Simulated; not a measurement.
## CH$_{2}$, singlet along the angle H2-C1-H3

Starting geometry (PBE0/def2-TZVP stationary point for this spin, not checked as a minimum):

```yaml
atoms:
  - { symbol: C, position_ang: [0.0000, -0.1011, 0.0000] }
  - { symbol: H, position_ang: [0.0000, 0.6021, -0.8621] }
  - { symbol: H, position_ang: [0.0000, 0.6021, 0.8621] }
```

From there the angle named below is changed in its plane at fixed bond lengths, both arms turning rigidly about the middle atom; atoms are numbered as listed. Energies are in kJ/mol, counted from the starting geometry at the same level.

Basis cc-pVDZ. Correlated methods freeze the noble-gas cores. Prefix R: restricted or restricted open-shell reference.

The determinant at some points fills πx and πy unequally, so it is a mixture of Σ and Δ, which weighs on every level built on one determinant.

Full CI is exact within this basis and frozen core; it isn't the basis-set limit.

```json
{"angle H2-C1-H3 (°)": "67.1", "full CI": "85.6", "unpaired electrons (full CI)": "0.07", "error RMP2": "0.7", "error CISD": "1.1", "error RCCSD": "0.5", "error BCCD(T)": "-0.2", "error RCCSDT": "0.0", "error RCCSDTQ": "0.0"}
{"angle H2-C1-H3 (°)": "88.1", "full CI": "11.7", "unpaired electrons (full CI)": "0.08", "error RMP2": "0.1", "error CISD": "-0.1", "error RCCSD": "-0.1", "error BCCD(T)": "-0.2", "error RCCSDT": "0.0", "error RCCSDTQ": "0.0"}
{"angle H2-C1-H3 (°)": "101.3", "full CI": "0.0", "unpaired electrons (full CI)": "0.09", "error RMP2": "0.0", "error CISD": "0.0", "error RCCSD": "0.0", "error BCCD(T)": "0.0", "error RCCSDT": "0.0", "error RCCSDTQ": "0.0"}
{"angle H2-C1-H3 (°)": "101.6", "full CI": "0.0", "unpaired electrons (full CI)": "0.09", "error RMP2": "0.0", "error CISD": "0.0", "error RCCSD": "0.0", "error BCCD(T)": "0.0", "error RCCSDT": "0.0", "error RCCSDTQ": "0.0"}
{"angle H2-C1-H3 (°)": "125.4", "full CI": "31.8", "unpaired electrons (full CI)": "0.17", "error RMP2": "1.8", "error CISD": "2.4", "error RCCSD": "1.8", "error BCCD(T)": "1.0", "error RCCSDT": "0.2", "error RCCSDTQ": "0.0"}
{"angle H2-C1-H3 (°)": "142.8", "full CI": "78.6", "unpaired electrons (full CI)": "0.48", "error RMP2": "6.5", "error CISD": "8.0", "error RCCSD": "6.0", "error BCCD(T)": "3.6", "error RCCSDT": "0.6", "error RCCSDTQ": "0.0"}
{"angle H2-C1-H3 (°)": "156.3", "full CI": "110.8", "unpaired electrons (full CI)": "1.27", "error RMP2": "15.4", "error CISD": "17.5", "error RCCSD": "13.7", "error BCCD(T)": "8.5", "error RCCSDT": "1.0*", "error RCCSDTQ": "0.0*"}
{"angle H2-C1-H3 (°)": "180.0", "full CI": "129.7", "unpaired electrons (full CI)": "2.02", "error RMP2": "32.1", "error CISD": "35.0", "error RCCSD": "28.0", "error BCCD(T)": "17.4", "error RCCSDT": "1.0*", "error RCCSDTQ": "0.0*"}
```

An asterisk marks runs whose energy the program itself flagged as in doubt.

Unpaired electrons are Σ n²(2−n)² over natural occupations. Errors are those of relative energies. In total energy the starting point itself misses full CI by: RMP2 83.6, CISD 24.0, RCCSD 10.0, BCCD(T) 2.4, RCCSDT 0.5, RCCSDTQ 0.0 kJ/mol.

Spread of the error over the points with a reference, to 180.0 ° (largest less smallest): RCCSDTQ 0.0, RCCSDT 1.1, BCCD(T) 17.5, RCCSD 28.2, RMP2 32.1, CISD 35.1 kJ/mol.

Time and hardware: 192 timed runs behind this (inputs of 3 atoms) took 0.09 to 8.5 s of wall time each (median 0.69 s), on one thread of Arm Neoverse V1. Of these: BCCD(T)/cc-pVDZ (8 runs), 0.21 to 0.39 s each; PBE0/cc-pVDZ (16 runs), 0.18 to 0.81 s each; CCSD(T)/cc-pVDZ (16 runs), 0.15 to 1.1 s each; PBE/cc-pVDZ (8 runs), 0.69 to 1.7 s each; CCSDT(Q)/cc-pVDZ (16 runs), 0.57 to 8.5 s each; CCSDTQ/cc-pVDZ (7 runs), 4.4 to 5.5 s each. Launch command: `dft run in.yaml --threads 1 --pin off --events-out ev --progress --plain --max-ram 2393MiB`. This isn't a like-for-like benchmark. The hosts were shared with other jobs. The program was a development build.
